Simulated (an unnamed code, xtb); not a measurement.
## Ligand exchange: C4H9Cl + MgH(SH) → C4H10S + MgHCl

Species: C4H9Cl (1-chlorobutane) `CCCCCl`, singlet; MgH(SH), singlet; C4H10S `CCCCS`, singlet; MgHCl `[MgH][Cl]`, singlet. The partners trade Cl for SH: C–Cl and Mg–SH bonds give way to C–SH and Mg–Cl.

Shapes, held fixed at every level: PBE0-D4/def2-TZVP. Flexible molecules stand in one conformer, not always the lowest. Programs: unnamed code, xtb 6.7.1. The zero-point and thermal change to 298 K, harmonic and unscaled (PBE0-D4/def2-TZVP), is +2.7 kJ/mol.

```csv
level,kind,ΔH(298 K) (kJ/mol),less CCSD(T)/def2-TZVPP,core time (sum over the molecules)
GFN2-xTB,semi-empirical,-95.0,-21.1,–
r2SCAN-D4/def2-TZVPP,meta-GGA,-74.5,-0.6,31 s
BHLYP-D4/def2-TZVPP,global hybrid,-78.0,-4.1,23 s
PBE0-D4/def2-TZVPP,global hybrid,-72.5,+1.4,21 s
MP2/def2-SVP,perturbation theory,-83.5,-9.6,–
CCSD(T)/def2-SVP,coupled cluster or CI,-81.0,-7.1,37 s
CCSD/def2-TZVPP,coupled cluster or CI,-75.7,-1.8,–
CCSD(T)/def2-TZVPP,coupled cluster or CI,-73.9,0.0,28 min
```

The highest level, CCSD(T)/def2-TZVPP, gives ΔH(298 K) = -73.9 kJ/mol; the levels span -95.0 to -72.5. The column of differences is taken from that level and isn't an error. No measured value is set beside it here. Outer-core shells of Mg are correlated in most correlated rows, in sets that cover them unevenly. Core time is wall time times threads, on shared x86 and Arm servers, and rough.

Timing: 37 timed runs behind this, on 1 to 4 threads of various AMD EPYC, Arm Neoverse and Intel Xeon processors (where recorded). Some hosts were shared, and the unnamed code was a development build.
